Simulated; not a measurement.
**CF+ (triplet): trial inputs and their diagnosis at distance C1–F2 = 1.471 Å**

2 inputs are run for CF+ (triplet) as typed; the log has to tell whether the result can be used and what must change.

Computed with an electronic-structure code, Gaussian basis. Level: the settings change from run to run.

19 further runs of the same task are left out: 17 that didn't finish, 2 set aside as unsound or not needed. Runs told in other sessions of the task aren't counted.

### Step 1. The geometry

The geometry derives from a PBE0/def2-TZVP stationary point (not a proven minimum). One bond is set to the value named and the two fragments are kept rigid.

2 atoms, charge 1, spin multiplicity 3.

Atoms are counted from 1 here; the program's logs count them from 0.

Bond lengths: C1–F2 1.471 Å.

### Step 2. Attempt 1

in.yaml

```yaml
crystal:
  periodic: [false, false, false]
  atoms:
    - {symbol: C, position_ang: [0.000000, 0.000000, 0.000000]}
    - {symbol: F, position_ang: [0.000000, 0.000000, 1.471000]}
basis:
  gaussian: {orbitals: "6-31++G**"}
total_charge: 1
magnetization: {spin_polarized: false, initial_magnetization: 2}
correlation: {method: afqmc, electrons: outside_noble_gas}
```

Started as:

```sh
$ dft run in.yaml --threads 1 --pin off --events-out ev --progress --plain --max-ram 2393MiB
```

Log:

```text
Error: YAML parse error: error: line 10 column 23: unknown variant `afqmc`, expected one of mp2, rpa, ccsd, ccsd_t, bccd, bccd_t, ccsdt, ccsdt_q, ccsdt_q_b, ccsdtq, fci, sc_nevpt2, fic_nevpt4_sd, fic_mrcisd_q, fic_mrcisd_q_relaxed
  --> <input>:10:23
   |
 8 | total_charge: 1
 9 | magnetization: {spin_polarized: false, initial_magnetization: 2}
10 | correlation: {method: afqmc, electrons: outside_noble_gas}
   |                       ^ unknown variant `afqmc`, expected one of mp2, rpa, ccsd, ccsd_t, bccd, bccd_t, ccsdt, ccsdt_q, ccsdt_q_b, ccsdtq, fci, sc_nevpt2, fic_nevpt4_sd, fic_mrcisd_q, fic_mrcisd_q_relaxed
```

It took 0.03 s on 1 thread of Arm Neoverse V1, shared host.

**Diagnosis.** The run was refused. The method's name isn't one that the program knows. Cure: name one from the list in the message.

### Step 3. Attempt 2

in.yaml

```yaml
crystal:
  periodic: [false, false, false]
  atoms:
    - {symbol: C, position_ang: [0.000000, 0.000000, 0.000000]}
    - {symbol: F, position_ang: [0.000000, 0.000000, 1.471000]}
basis:
  gaussian: {orbitals: cc-pVDZ}
total_charge: 1
magnetization: {spin_polarized: false, initial_magnetization: 2}
hamiltonian: {xc: pbe0}
correlation: {active_space: {window: {electrons: 4, orbitals: 4}}}
```

The command is unchanged.

Log:

```text
Error: invalid value for `correlation.active_space`: it starts from restricted Hartree–Fock orbitals; set hamiltonian.xc: hf without magnetization.spin_polarized
```

Run time: 0.03 s. Hardware: 1 thread of Arm Neoverse V1, shared host.

What is wrong: The run was refused. An active space is asked on a functional's orbitals. Cure: start from Hartree-Fock.

### Step 4. Summary

```
attempt                level    ended                                                cause    time
      1    'afqmc'/6-31++G**  refused   the method's name isn't one that the program knows  0.03 s
      2  CASSCF(4,4)/cc-pVDZ  refused  an active space is asked on a functional's orbitals  0.03 s
```

2 refused.
